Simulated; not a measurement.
Compare A (`C#CCCS`) with its isomer B (`CC1C=CS1`).

Program: an electronic-structure code. Geometries: PBE0-D4/def2-TZVP. ΔE: electronic, gas phase. CCSD(T)/CBS adds triple-zeta CCSD(T) − MP2 to the extrapolated MP2 energy (def2 sets, frozen cores). Functionals use def2-TZVPP. B3LYP here is the variant with VWN-RPA as its local correlation; programs differ in this. Each species was taken in one conformer, which may not be the lowest.

(1) Which is lower in electronic energy at CCSD(T)/CBS, and by how much? (An estimate is asked.)

(2) Give E(B) − E(A) in kcal/mol with B3LYP-D4, B3LYP, PBE0-D4, MP2/def2-TZVPP, CCSD/def2-TZVPP, ωB97M-V, HF/def2-TZVPP. (Best estimate.)

Largest T1 diagnostic: 0.012.

## Answers

(1) The calculation gave: B, by 13.4 kcal/mol.

(2) Computed: B3LYP-D4 -12.9, B3LYP -12.2, PBE0-D4 -18.4, MP2/def2-TZVPP -13.5, CCSD/def2-TZVPP -11.9, ωB97M-V -14.1, HF/def2-TZVPP -7.2. None reverses the order clearly.

In def2-TZVPP, CCSD(T) changes the Hartree–Fock value by −5.9 kcal/mol (the triples alone add −1.3 kcal/mol) and MP2 changes it by −6.3 kcal/mol.

Wall-clock times of runs on species here (11 atoms): PBE0-D4/def2-TZVPP single point (2 runs), 2.5 to 4.6 s each; CCSD(T)/def2-TZVPP single point (2 runs), 2 to 3.4 min each. They ran on 4 threads of Arm Neoverse N1 (where recorded). Some hosts were shared, and the program was a development build.
